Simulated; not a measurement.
Input file:

```yaml
crystal:
  periodic: [false, false, false]
  atoms:
    - {symbol: P, position_ang: [0.000000, 0.880970, 1.404938]}
    - {symbol: Ge, position_ang: [0.000000, 0.123028, -0.920077]}
    - {symbol: Si, position_ang: [0.000000, -1.289765, 0.830256]}
basis:
  gaussian: {orbitals: cc-pVDZ, fitting: {mean_field: def2-universal-jkfit}}
magnetization: {spin_polarized: false, initial_magnetization: 5}
correlation: {method: mp2, electrons: outside_noble_gas}
accuracy: high
multiplicity: 3
output: {forces: true}
```

```sh
$ dft run in.yaml --threads 1 --pin off --events-out ev --progress --plain --max-ram 2393MiB
```

Q: One thing in this input was set wrong on purpose, beside settings that are merely unusual. What is the gravest fault, and what does the program do?

A: Unknown input key. How the run ends: refused.
```
Error: YAML parse error: error: line 12 column 1: unknown field `multiplicity`, expected one of crystal, accuracy, basis, kpoints, hamiltonian, magnetization, projection, total_charge, correlation, batch, efield, external_charges, scf, relax, neb, saddle, md, ramp, phonons, dielectric, real_time, elastic, magnetic_configurations, gw, evaluate, workflow, output, checkpoint, execution
  --> <input>:12:1
   |
10 | correlation: {method: mp2, electrons: outside_noble_gas}
11 | accuracy: high
12 | multiplicity: 3
   | ^ unknown field `multiplicity`, expected one of crystal, accuracy, basis, kpoints, hamiltonian, magnetization, projection, total_charge, correlation, batch, efield, external_charges, scf, relax, neb, saddle, md, ramp, phonons, dielectric, real_time, elastic, magnetic_configurations, gw, evaluate, workflow, output, checkpoint, execution
13 | output: {forces: true}
   |
```

Timing: the MP2/cc-pVDZ run behind this (3 atoms in its input) lasted 0.1 s of wall time on one thread of AMD EPYC. The host was shared with other jobs. The program was a development build.
